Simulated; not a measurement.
Trigonal Te, treated with G0W0@HSE06 (plane waves, hard PAW, contour deformation).

The cell has the measured lattice parameters. Conventional cell: a = 4.4511 Å, b = 4.4511 Å, c = 5.9262 Å, α = 90.00°, β = 90.00°, γ = 120.00°.

The quasiparticle gap at Γ at a fixed k mesh 3×3×2:

| response cutoff | value (eV) |
|---|---|
| 150 eV, 779 empty bands | 2.431 |
| 200 eV, 1200 empty bands | 2.426 |
| 250 eV, 1677 empty bands | 2.422 |
| 300 eV, 2204 empty bands | 2.420 |

### Question
Taking the value to converge with the response cutoff E as E^(−3/2), extrapolate from the last two rows.

### Answer
With y = y∞ + c/w and weights w = 3953 and 5196 for the last two rows, y∞ = (w2 y2 − w1 y1)/(w2 − w1) = (5196 × 2.420 − 3953 × 2.422)/1243 = 2.414 eV, which lies 0.006 beyond the last row. Successive pairs of rows give 2.417, 2.412, 2.414. The limit also hangs on the law assumed, so its last digits aren't firm.

The other settings are not extrapolated, so this is the limit in one setting alone.

The smallest gap on this mesh is 0.61 eV, away from Γ.

Spin–orbit coupling is not included; with these elements it can move the gap by several tenths of an eV or more.

Note: GW on a hybrid start was not checked against another program.
